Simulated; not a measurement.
# One shape, several levels: singlet H2O

Wanted: a comparison of 6 runs (HF/3-21G, r2SCAN/3-21G, PBE/6-31G*, RPA@PBE/3-21G, BCCD(T)/3-21G, BCCD(T)/6-31G*) of singlet H2O. 

The calculation is run with an electronic-structure code.

6 further runs of the same task are left out: 2 that didn't finish, 4 set aside as unsound or not needed.

**1. Starting point**

H2O: 3 atoms, total charge 0, spin state singlet. SMILES of the parent species: `[OH2+]`. Geometry: relaxed at GFN2-xTB. That shape belongs to the parent species and isn't relaxed for this state.

Bond lengths: O1–H2 1.005 Å, O1–H3 1.005 Å. Angles: H2–O1–H3 120.7°.

**2. The energy at HF/3-21G (run 1)**

run.yaml reads:

```yaml
crystal:
  periodic: [false, false, false]
  atoms:
    - {symbol: O, position_ang: [-0.257730, 0.170410, -0.119700]}
    - {symbol: H, position_ang: [0.490020, 0.658280, 0.340630]}
    - {symbol: H, position_ang: [-0.232290, -0.828700, -0.220940]}
basis:
  gaussian: {orbitals: 3-21G.json}
hamiltonian: {xc: hf}
accuracy: high
```

The basis set 3-21G is read from a file made from the Basis Set Exchange's data (not shown).

Launch:

```
$ dft run run.yaml --threads 1 --pin off --max-ram 2610MiB --events-out events.jsonl --progress --plain --runs-dir runs
```

The log of the run:

```text
Warning: RAYON_NUM_THREADS=1 ignored (pool sized by the plan → 1); use --threads N
Functional definition: HF
  name "HF"
  exchange = exact_x
  correlation = 0
190 factors; integrals over basis functions are off by at most 7.9e-9 eV
mean field evaluation 1: about -2055.2144 eV, gradient 2.7e1 eV
mean field evaluation 2: about -2055.2130 eV, gradient 2.7e1 eV
mean field evaluation 4: about -2056.5655 eV, gradient 1.3e0 eV
mean field evaluation 8: about -2056.5720 eV, gradient 7.8e-4 eV
mean field -2056.57196779 eV, -75.5776258218 hartree, gradient 2.3e-8 eV, S^2 0.000000; 0 other end points of the search recorded, 0 dependent functions left out
reference -2056.57196779 eV, -75.5776258218 hartree; 5, 5 occupied and 8, 8 virtual orbitals, 190 factors
Total energy: -2056.57196779 eV, -75.5776258218 hartree
```

Run time: 0.06 s. Hardware: 1 thread of Arm Neoverse V2, shared host.

**3. A single-point energy at r2SCAN/3-21G (run 2)**

in.yaml reads:

```yaml
crystal:
  periodic: [false, false, false]
  atoms:
    - {symbol: O, position_ang: [-0.257730, 0.170410, -0.119700]}
    - {symbol: H, position_ang: [0.490020, 0.658280, 0.340630]}
    - {symbol: H, position_ang: [-0.232290, -0.828700, -0.220940]}
basis:
  gaussian:
    orbitals: 3-21G.json
hamiltonian:
  xc: {name: r2SCAN}
magnetization:
  spin_polarized: false
  initial_magnetization: 0
accuracy: high
```

The basis set 3-21G is read from a file made from the Basis Set Exchange's data (not shown).

Launch:

```
$ dft run in.yaml --threads 1 --pin off --max-ram 2610MiB --events-out events.jsonl --progress --plain --runs-dir runs
```

The log of the run:

```text
Warning: RAYON_NUM_THREADS=1 ignored (pool sized by the plan → 1); use --threads N
Functional definition: r2SCAN
  name "r2SCAN"
  parameter k0 = 0.174
  parameter k1 = 0.065
  parameter a1 = 4.9479
  exchange = r2scan_x(k0 = k0, k1 = k1, a1 = a1)
  correlation = r2scan_c
190 factors; integrals over basis functions are off by at most 7.9e-9 eV
mean field evaluation 1: about -2063.4436 eV, gradient 4.1e1 eV
mean field evaluation 2: about -2061.1033 eV, gradient 5.5e1 eV
mean field evaluation 4: about -2066.0529 eV, gradient 2.6e-1 eV
mean field evaluation 8: about -2066.0461 eV, gradient 5.4e-4 eV
mean field evaluation 16: about -2066.0461 eV, gradient 5.6e-8 eV
mean field -2066.04605907 eV, -75.9257922543 hartree, gradient 5.6e-8 eV, S^2 0.000000; 0 other end points of the search recorded, 0 dependent functions left out
reference -2066.04605930 eV, -75.9257922631 hartree; 5, 5 occupied and 8, 8 virtual orbitals, 190 factors
Total energy: -2066.04605930 eV, -75.9257922631 hartree
```

Run time: 0.79 s. Hardware: 1 thread of Arm Neoverse V2, shared host.

Runs 3 to 5 aren't shown in full; the table further down has their settings and results.

**4. A single-point energy at BCCD(T)/6-31G(d) (spherical functions) (run 6)**

molecule.yaml reads:

```yaml
crystal:
  periodic: [false, false, false]
  atoms:
    - {symbol: O, position_ang: [-0.257730, 0.170410, -0.119700]}
    - {symbol: H, position_ang: [0.490020, 0.658280, 0.340630]}
    - {symbol: H, position_ang: [-0.232290, -0.828700, -0.220940]}
basis:
  gaussian:
    orbitals: 6-31G_st_-spherical.json
correlation:
  method: bccd_t
  frozen_orbitals: {H: 0, O: 1}
accuracy: high
scf:
  omitted_lower_state_checks: [cluster_reference, increment]
```

The basis set 6-31G* is read from a file made from the Basis Set Exchange's data (not shown).

Launch:

```
$ dft run molecule.yaml --threads 1 --pin off --max-ram 2610MiB --events-out events.jsonl --progress --plain --runs-dir runs
```

The log of the run:

```text
Warning: RAYON_NUM_THREADS=1 ignored (pool sized by the plan → 1); use --threads N
[... 11 lines left out ...]
1 core orbitals not correlated: weight in the atoms' cores, before any rotation towards them, 1.000 or more for the frozen orbitals, at most 0.000 for the correlated occupied ones
[... 21 lines left out ...]
Total energy: -2073.37462095 eV, -76.1951119360 hartree
Checks for a lower state left out: cluster_reference, increment
```

It took 0.2 s on 1 thread of Arm Neoverse V2, shared host.

**5. The series**

| run | level | frozen core orbitals | energy (Eh) | wall time |
| --- | --- | --- | --- | --- |
| 1 | HF/3-21G | – | -75.577626 | 0.06 s |
| 2 | r2SCAN/3-21G | – | -75.925792 | 0.79 s |
| 3 | PBE/6-31G* (spherical functions) | – | -76.310842 | 0.36 s |
| 4 | RPA@PBE/3-21G | 1 | -75.763643 | 0.42 s |
| 5 | BCCD(T)/3-21G | 1 | -75.709516 | 0.16 s |
| 6 | BCCD(T)/6-31G* (spherical functions) | 1 | -76.195112 | 0.2 s |

**6. Summary of results**

| quantity | value |
| --- | --- |
| run 6: total energy | -76.19511 Eh |
| run 6: correlation energy (1 core orbital frozen) | -199.3 mEh |
| run 6: (T) correction | -1.99 mEh |

What this shows: Totals of different functionals can't be ranked against each other. All runs together took 2 s, the longest 0.79 s.
